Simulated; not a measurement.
**C3H6S: rigid scan of one bond length**

How does the energy of C3H6S change as one bond is stretched? Wanted for C3H6S: a rigid scan of one bond length.

Program: the Python package of the program. Level of theory: MP2/def2-SVP. These are calculated values, not measurements.

## 1. The system

Bond lengths: C1–C2 1.439 Å, C2–C3 1.320 Å, C3–S4 1.800 Å, C1–H5 1.151 Å, C1–H6 1.078 Å, C1–H7 1.131 Å, C2–H8 1.115 Å, C3–H9 1.118 Å, S4–H10 1.304 Å. Angles: C1–C2–C3 121.7°, C1–C2–H8 117.7°, C3–C2–H8 120.6°, C2–C1–H5 109.8°, C2–C1–H6 117.7°, C2–C1–H7 111.1°, H5–C1–H6 106.1°, H5–C1–H7 104.7°, H6–C1–H7 106.5°, C2–C3–S4 122.2°, C2–C3–H9 121.4°, S4–C3–H9 116.0°, C3–S4–H10 97.1°.

No structure file is read: the coordinates are typed or built in the script.

## 2. Script

File run_scan.py:

```python
# -*- coding: utf-8 -*-
import warnings

import dft as az
import numpy as np

config = {
    'basis_set': 'def2-SVP',
    'level': 'mp2',
}


def main():
    warnings.simplefilter('ignore', az.DeckWarning)

    c3h6s = (
        az.Crystal.molecule()
        .atom('C', [-1.0223, 0.9124, 0.3477])
        .atom('C', [0.0399, 0.1572, -0.2622])
        .atom('C', [0.5181, -0.9407, 0.2927])
        .atom('S', [1.9138, -1.839, -0.4045])
        .atom('H', [-1.916, 0.9819, -0.3736])
        .atom('H', [-1.4202, 0.553, 1.283])
        .atom('H', [-0.7107, 1.9856, 0.5233])
        .atom('H', [0.472, 0.5465, -1.2134])
        .atom('H', [0.1617, -1.2902, 1.2935])
        .atom('H', [2.0468, -1.118, -1.4834])
    )

    symbols = [site.symbol for site in c3h6s.cartesian_sites]
    start = np.array([site.position_ang for site in c3h6s.cartesian_sites])
    axis = (start[2] - start[1]) / np.linalg.norm(start[2] - start[1])
    moving = [2, 3, 8, 9]
    lengths, energies = [1.161, 1.214, 1.267, 1.32, 1.373, 1.425, 1.478, 1.557], []
    for length in lengths:
        xyz = start.copy()
        xyz[moving] += (length - np.linalg.norm(start[2] - start[1])) * axis
        point = az.Crystal.molecule()
        for symbol, place in zip(symbols, xyz):
            point = point.atom(symbol, place.tolist())
        job = (
            point.calculation()
            .basis(gaussian=config['basis_set'])
            .correlation(config['level'])
        )
        r = job.run(threads=1, pin='off').report
        energies.append(r['free_energy_ev'])
        print(f'r = {length:6.3f} A  E = {energies[-1]:.5f} eV  <S^2> = {abs(r["mean_field"]["state"]["spin_squared"]):.3f}')

    fit = np.polynomial.Polynomial.fit(lengths, np.array(energies) - min(energies), 4).convert()
    roots = [r.real for r in fit.deriv().roots() if abs(r.imag) < 1e-9 and fit.deriv(2)(r.real) > 0]
    r_e = min(roots, key=lambda r: abs(r - lengths[int(np.argmin(energies))]))
    print(f'minimum of the fit at {r_e:.4f} A, force constant {fit.deriv(2)(r_e):.2f} eV/A^2')


if __name__ == '__main__':
    main()
```

## 3. The calls as engine input

The package turns the script's settings into the engine's input (first run):

```yaml
crystal:
  periodic: [false, false, false]
  atoms:
    - { symbol: C, position_ang: [-1.0223, 0.9124, 0.3477] }
    - { symbol: C, position_ang: [0.0399, 0.1572, -0.2622] }
    - { symbol: C, position_ang: [0.4605501030006679, -0.8085711168641432, 0.22591949425987168] }
    - { symbol: S, position_ang: [1.856250103000668, -1.7068711168641433, -0.47128050574012836] }
    - { symbol: H, position_ang: [-1.916, 0.9819, -0.3736] }
    - { symbol: H, position_ang: [-1.4202, 0.553, 1.283] }
    - { symbol: H, position_ang: [-0.7107, 1.9856, 0.5233] }
    - { symbol: H, position_ang: [0.472, 0.5465, -1.2134] }
    - { symbol: H, position_ang: [0.10415010300066793, -1.1580711168641433, 1.2267194942598718] }
    - { symbol: H, position_ang: [1.9892501030006682, -0.9858711168641434, -1.5501805057401283] }
basis:
  gaussian:
    orbitals: def2-SVP
correlation:
  method: mp2
```

## 4. Launch

The run is started by

```console
$ python run_scan.py
```

Output:

```text
r =  1.161 A  E = -14010.41885 eV  <S^2> = 0.000
r =  1.214 A  E = -14011.22590 eV  <S^2> = 0.000
r =  1.267 A  E = -14011.69127 eV  <S^2> = 0.000
r =  1.320 A  E = -14011.89785 eV  <S^2> = 0.000
r =  1.373 A  E = -14011.91025 eV  <S^2> = 0.000
r =  1.425 A  E = -14011.78249 eV  <S^2> = 0.000
r =  1.478 A  E = -14011.54852 eV  <S^2> = 0.000
r =  1.557 A  E = -14011.07000 eV  <S^2> = 0.000
minimum of the fit at 1.3494 A, force constant 58.26 eV/A^2
```

Wall time 11 s (1 thread of Arm Neoverse V1, shared host); peak memory 0.23 GiB.

## 5. Inputs of later runs

The engine's inputs for some of the other runs:

Run 3, against run 1:

```diff
@@ -6,2 +6,2 @@
-    - { symbol: C, position_ang: [0.4605501030006679, -0.8085711168641432, 0.22591949425987168] }
-    - { symbol: S, position_ang: [1.856250103000668, -1.7068711168641433, -0.47128050574012836] }
+    - { symbol: C, position_ang: [0.49895571102656866, -0.8967466021247799, 0.2704850983869572] }
+    - { symbol: S, position_ang: [1.8946557110265685, -1.7950466021247797, -0.4267149016130428] }
@@ -12,2 +12,2 @@
-    - { symbol: H, position_ang: [0.10415010300066793, -1.1580711168641433, 1.2267194942598718] }
-    - { symbol: H, position_ang: [1.9892501030006682, -0.9858711168641434, -1.5501805057401283] }
+    - { symbol: H, position_ang: [0.14255571102656867, -1.2462466021247798, 1.2712850983869572] }
+    - { symbol: H, position_ang: [2.027655711026569, -1.0740466021247799, -1.505614901613043] }
```

Run 6, against run 1:

```diff
@@ -6,2 +6,2 @@
-    - { symbol: C, position_ang: [0.4605501030006679, -0.8085711168641432, 0.22591949425987168] }
-    - { symbol: S, position_ang: [1.856250103000668, -1.7068711168641433, -0.47128050574012836] }
+    - { symbol: C, position_ang: [0.5562018060085717, -1.028177985815163, 0.3369130743499717] }
+    - { symbol: S, position_ang: [1.9519018060085718, -1.9264779858151628, -0.36028692565002834] }
@@ -12,2 +12,2 @@
-    - { symbol: H, position_ang: [0.10415010300066793, -1.1580711168641433, 1.2267194942598718] }
-    - { symbol: H, position_ang: [1.9892501030006682, -0.9858711168641434, -1.5501805057401283] }
+    - { symbol: H, position_ang: [0.19980180600857175, -1.3776779858151629, 1.3377130743499719] }
+    - { symbol: H, position_ang: [2.084901806008572, -1.205477985815163, -1.4391869256500285] }
```

Run 7, against run 1:

```diff
@@ -6,2 +6,2 @@
-    - { symbol: C, position_ang: [0.4605501030006679, -0.8085711168641432, 0.22591949425987168] }
-    - { symbol: S, position_ang: [1.856250103000668, -1.7068711168641433, -0.47128050574012836] }
+    - { symbol: C, position_ang: [0.5754046100215221, -1.0722657284454813, 0.35919587641351447] }
+    - { symbol: S, position_ang: [1.9711046100215222, -1.9705657284454812, -0.33800412358648557] }
@@ -12,2 +12,2 @@
-    - { symbol: H, position_ang: [0.10415010300066793, -1.1580711168641433, 1.2267194942598718] }
-    - { symbol: H, position_ang: [1.9892501030006682, -0.9858711168641434, -1.5501805057401283] }
+    - { symbol: H, position_ang: [0.2190046100215221, -1.4217657284454812, 1.3599958764135145] }
+    - { symbol: H, position_ang: [2.104104610021522, -1.2495657284454813, -1.4169041235864857] }
```

## 6. What each run gave

From the records of these 8 runs:

| run | distance (Å) | energy from run 5 (eV) | iterations in all | CPU time (s) |
| --- | --- | --- | --- | --- |
| 1 | 1.16 | 1.4914 | 11 | 1.1 |
| 2 | 1.21 | 0.6844 | 11 | 1.1 |
| 3 | 1.27 | 0.2190 | 11 | 1.1 |
| 4 | 1.32 | 0.0124 | 11 | 1.2 |
| 5 | 1.37 | 0.0000 | 15 | 1.4 |
| 6 | 1.43 | 0.1278 | 15 | 1.2 |
| 7 | 1.48 | 0.3617 | 16 | 1.3 |
| 8 | 1.56 | 0.8403 | 17 | 1.5 |

## 7. What came out

| quantity | value |
| --- | --- |
| bond length at the fit's minimum | 1.3494 Å |
| runs compared | 8 |
| range of energy | 1.491 eV |
| lowest point, distance (Å) | 1.37 |

What this shows: The curve has its lowest point inside the range, at 1.37. The ends stand 1.49 and 0.84 eV above it. Notes:
- The rest of the molecule is held rigid at a force-field or estimated start geometry, and the basis set is modest; single-reference methods fail as a bond breaks.
- The orbitals are restricted, so S² is zero by construction.
